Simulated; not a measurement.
C4H10S, SMILES CCC(C)S, a ranking of conformers

With the program, Python API.

Run as a notebook:

```python
import dft as az
from rdkit import Chem
from rdkit.Chem import AllChem

rd = Chem.AddHs(Chem.MolFromSmiles("CCC(C)S"))
ids = list(AllChem.EmbedMultipleConfs(rd, numConfs=20, randomSeed=993, pruneRmsThresh=0.4))
field = [energy for _, energy in AllChem.MMFFOptimizeMoleculeConfs(rd)]
distinct = {round(e, 2): i for i, e in zip(ids, field)}
chosen = sorted(distinct.items())[:4]
found = []
for force_field, index in chosen:
    geometry = az.Crystal.molecule()
    for atom, xyz in zip(rd.GetAtoms(), rd.GetConformer(index).GetPositions()):
        geometry = geometry.atom(atom.GetSymbol(), xyz.round(5).tolist())
    calc = (
        geometry.calculation()
        .basis(gaussian="cc-pVDZ")
        .functional("pbe", dispersion="d3bj")
    )
    found.append(calc.run().report["free_energy_ev"])
print("conformer   MMFF (kcal/mol)   this level (kJ/mol)")
for (force_field, index), e in zip(chosen, found):
    print(f"{index:9d} {force_field - chosen[0][0]:17.2f} {96.485332 * (e - min(found)):17.3f}")
```

    conformer   MMFF (kcal/mol)   this level (kJ/mol)
            4              0.00             0.000
            2              1.22             3.029
            5              1.29             1.361

The conformers keep their force-field geometries. Wall time of the script: 15 s on 1 thread of Arm Neoverse V1, with other jobs on the host, peak memory 0.3 GiB.
